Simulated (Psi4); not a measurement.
**C2F4 (SMILES FC(F)=C(F)F): wB97X-V/6-31G(d) (spherical functions)**

What is the vertical ionisation energy of C2F4 at wB97X-V/6-31G* (spherical functions)? 

The calculation is run with Psi4 1.11.

**1. The structure to begin with**

The species is C2F4 (6 atoms), meant as a singlet with charge 0. SMILES: `FC(F)=C(F)F`. The shape is that of a PBE0-D4/def2-TZVP optimisation.

Bond lengths: F1–C2 1.310 Å, C2–F3 1.310 Å, C2–C4 1.320 Å, C4–F5 1.310 Å, C4–F6 1.310 Å. Angles: F1–C2–F3 113.3°, F1–C2–C4 123.4°, F3–C2–C4 123.4°, C2–C4–F5 123.4°, C2–C4–F6 123.4°, F5–C4–F6 113.3°.

**2. A single-point energy at wB97X-V/6-31G(d) (spherical functions)**

calc.dat reads:

```
memory 1600 mb

molecule system {
  0 1
  F      1.169200    -1.134500    -0.708000
  C      0.202500    -0.640200     0.025700
  F     -0.337500    -1.520600     0.832300
  C     -0.188400     0.618800    -0.041100
  F      0.351500     1.499300    -0.847600
  F     -1.155200     1.113100     0.692600
  symmetry c1
  no_reorient
  no_com
}

set {
  basis 6-31G*
  puream true
  e_convergence 1e-09
  d_convergence 1e-08
  scf_type pk
  dft_radial_points 99
  dft_spherical_points 590
}

energy_value = energy("wb97x-v")
```

Started as:

```sh
$ psi4 -i calc.dat -o calc.out -n 1
```

calc.out:

```text
Psi4 1.11 release

   => Loading Basis Set <=

    Name: 6-31G*
    Role: ORBITAL
    Keyword: BASIS

         ---------------------------------------------------------
                                   SCF
                              RKS Reference
                        1 Threads,   1525 MiB Core
         ---------------------------------------------------------

  ==> Geometry <==

    Molecular point group: c1
    Full point group: C1

    Geometry (in Angstrom), charge = 0, multiplicity = 1:

       Center              X                  Y                   Z               Mass
    ------------   -----------------  -----------------  -----------------  -----------------
         F            1.169200000000    -1.134500000000    -0.708000000000    18.998403162730
         C            0.202500000000    -0.640200000000     0.025700000000    12.000000000000
         F           -0.337500000000    -1.520600000000     0.832300000000    18.998403162730
         C           -0.188400000000     0.618800000000    -0.041100000000    12.000000000000
         F            0.351500000000     1.499300000000    -0.847600000000    18.998403162730
         F           -1.155200000000     1.113100000000     0.692600000000    18.998403162730

  Running in c1 symmetry.

  Rotational constants: A =      0.18516  B =      0.10853  C =      0.06842 [cm^-1]
  Rotational constants: A =   5551.09141  B =   3253.62729  C =   2051.32638 [MHz]
  Nuclear repulsion =  245.555220689731556

  Charge       = 0
  Multiplicity = 1
  Electrons    = 48
  Nalpha       = 24
  Nbeta        = 24

  ==> Algorithm <==

  SCF Algorithm Type is PK.
  DIIS enabled.
  MOM disabled.
  Fractional occupation disabled.
  Guess Type is SAD.
  Energy threshold   = 1.00e-09
  Density threshold  = 1.00e-08
  Integral threshold = 1.00e-12

  ==> Primary Basis <==

  Basis Set: 6-31G*
    Blend: 6-31G*
    Number of shells: 36
    Number of basis functions: 84
    Number of Cartesian functions: 90
    Spherical Harmonics?: true
    Max angular momentum: 2

  ==> DFT Potential <==

   => LibXC <=

    Version 7.1.2

   => Composite Functional: WB97X-V <=

    wB97X-V Hyb-GGA Exchange-Correlation Functional

    Deriv               =              1
    GGA                 =           TRUE
    Meta                =          FALSE

    Exchange Hybrid     =           TRUE
    MP2 Hybrid          =          FALSE

   => Exchange-Correlation Functionals <=

    1.0000   wB97X-V range-separated functional

   => Exact (HF) Exchange <=

    0.8330            HF,LR [omega = 0.3000]
    0.1670               HF

   => LibXC Density Thresholds  <==

    XC_HYB_GGA_XC_WB97X_V:  1.00E-14

   => VV10 Non-Local Parameters <=

    VV10 B              =     6.0000E+00
    VV10 C              =     1.0000E-02

   => Molecular Quadrature <=

    Radial Scheme          =       TREUTLER
    Pruning Scheme         =           NONE
    Nuclear Scheme         =       TREUTLER

    Blocking Scheme        =         OCTREE
    BS radius alpha        =              1
    Pruning alpha          =              1
    Radial Points          =             99
    Spherical Points       =            590
    Total Points           =         331355
    Total Blocks           =           2418
    Max Points             =            256
    Max Functions          =             81
    Weights Tolerance      =       1.00E-15

  ==> Integral Setup <==

  Using in-core PK algorithm.
   Calculation information:
      Number of atoms:                   6
      Number of AO shells:              36
      Number of primitives:             90
      Number of atomic orbitals:        90
      Number of basis functions:        84

      Integral cutoff                 1.00e-12
      Number of threads:                 1

  Performing in-core PK
  Using 19122705 doubles for integral storage.
  We computed 193266 shell quartets total.
  Whereas there are 222111 unique shell quartets.

  Computing range-separated integrals for PK
  We computed 193266 wK shell quartets total.
  Whereas there are 222111 wK unique shell quartets.

  ==> DiskJK: Disk-Based J/K Matrices <==

    J tasked:                  Yes
    K tasked:                  Yes
    wK tasked:                 Yes
    Omega:               3.000E-01
    Memory [MiB]:              480
    Schwarz Cutoff:          1E-12

  Cached 100.0% of DFT collocation blocks in 0.648 [GiB].

  Minimum eigenvalue in the overlap matrix is 2.8586890682E-03.
  Reciprocal condition number of the overlap matrix is 7.0794620646E-04.
    Using symmetric orthogonalization.

  ==> Pre-Iterations <==

  SCF Guess: Superposition of Atomic Densities via on-the-fly atomic UHF (no occupation information).

   -------------------------
    Irrep   Nso     Nmo
   -------------------------
     A         84      84
   -------------------------
    Total      84      84
   -------------------------

  ==> Iterations <==

                        Total Energy        Delta E     RMS |[F,P]|

   @RKS iter SAD:  -475.01644580023321   -4.75016e+02   0.00000e+00
   @RKS iter   1:  -475.28725476839418   -2.70809e-01   4.86134e-03 ADIIS/DIIS
   @RKS iter   2:  -475.30417897633998   -1.69242e-02   4.35854e-03 ADIIS/DIIS
   @RKS iter   3:  -475.34407378486276   -3.98948e-02   5.52863e-04 ADIIS/DIIS
   @RKS iter   4:  -475.34481339474661   -7.39610e-04   4.93771e-05 DIIS
   @RKS iter   5:  -475.34482921862684   -1.58239e-05   6.61560e-06 DIIS
   @RKS iter   6:  -475.34482953993131   -3.21304e-07   1.87347e-06 DIIS
   @RKS iter   7:  -475.34482956704682   -2.71155e-08   2.52562e-07 DIIS
   @RKS iter   8:  -475.34482956744330   -3.96483e-10   9.73431e-08 DIIS
   @RKS iter   9:  -475.34482956747468   -3.13776e-11   3.94133e-08 DIIS
   @RKS iter  10:  -475.34482956747757   -2.89901e-12   7.13015e-09 DIIS
  Energy and wave function converged.

  ==> Post-Iterations <==

   Electrons on quadrature grid:
      Ntotal   =   47.9999998037 ; deviation = -1.963e-07

    Orbital Energies [Eh]
    ---------------------

    Doubly Occupied:

       1A    -24.822429     2A    -24.822366     3A    -24.822357
       4A    -24.822334     5A    -10.458928     6A    -10.458078
       7A     -1.437931     8A     -1.422297     9A     -1.376851
      10A     -1.365101    11A     -0.930822    12A     -0.776514
      13A     -0.731318    14A     -0.721838    15A     -0.673040
      16A     -0.672752    17A     -0.623832    18A     -0.594682
      19A     -0.568880    20A     -0.562239    21A     -0.557087
      22A     -0.548902    23A     -0.536580    24A     -0.345443

    Virtual:

      25A      0.137644    26A      0.183012    27A      0.249735
      28A      0.265016    29A      0.506995    30A      0.545784
      31A      0.591953    32A      0.592521    33A      0.615294
      34A      0.659749    35A      0.698704    36A      0.710562
      37A      0.725230    38A      1.055821    39A      1.236091
      40A      1.256986    41A      1.266182    42A      1.279002
      43A      1.282449    44A      1.306761    45A      1.379484
      46A      1.413851    47A      1.434367    48A      1.453784
      49A      1.470760    50A      1.477176    51A      1.499881
      52A      1.561872    53A      1.567304    54A      1.650628
      55A      1.731368    56A      1.818883    57A      1.828051
      58A      1.861062    59A      1.906008    60A      1.921339
      61A      1.931821    62A      1.932683    63A      2.042331
      64A      2.047026    65A      2.048052    66A      2.073210
      67A      2.084888    68A      2.127555    69A      2.161439
      70A      2.181877    71A      2.326550    72A      2.388250
      73A      2.420878    74A      2.488092    75A      2.499402
      76A      2.795004    77A      2.798530    78A      2.860655
      79A      2.891811    80A      3.098526    81A      3.125992
      82A      3.221780    83A      3.395170    84A      3.441988

    Final Occupation by Irrep:
              A
    DOCC [    24 ]
    NA   [    24 ]
    NB   [    24 ]

  @RKS Final Energy:  -475.34482956747757

   => Energetics <=

    Nuclear Repulsion Energy =            245.5552206897315557
    One-Electron Energy =               -1146.9803239327598021
    Two-Electron Energy =                 463.7699427887118304
    DFT Exchange-Correlation Energy =     -37.8868434367882756
    Empirical Dispersion Energy =           0.0000000000000000
    VV10 Nonlocal Energy =                  0.1971743236271681
    Total Energy =                       -475.3448295674775750

Computation Completed

Properties will be evaluated at   0.000000,   0.000000,   0.000000 [a0]

Properties computed using the SCF density matrix

 Multipole Moments:

 ------------------------------------------------------------------------------------
     Multipole            Electronic (a.u.)      Nuclear  (a.u.)        Total (a.u.)
 ------------------------------------------------------------------------------------

 L = 1.  Multiply by 2.5417464519 to convert [e a0] to [Debye]
 Dipole X            :         -0.6359133            0.6360818            0.0001685
 Dipole Y            :          0.9687818           -0.9688626           -0.0000807
 Dipole Z            :          0.6966194           -0.6967420           -0.0001226
 Magnitude           :                                                    0.0002235

 ------------------------------------------------------------------------------------

	total time  =         54 seconds =       0.90 minutes

    Psi4 run time: 0:00:53.39
```

Wall time 55 s (1 thread of Intel Xeon Platinum 8375C at 2.90GHz (Ice Lake), shared host); peak memory 1 GiB.

[end of part 1 of 2]
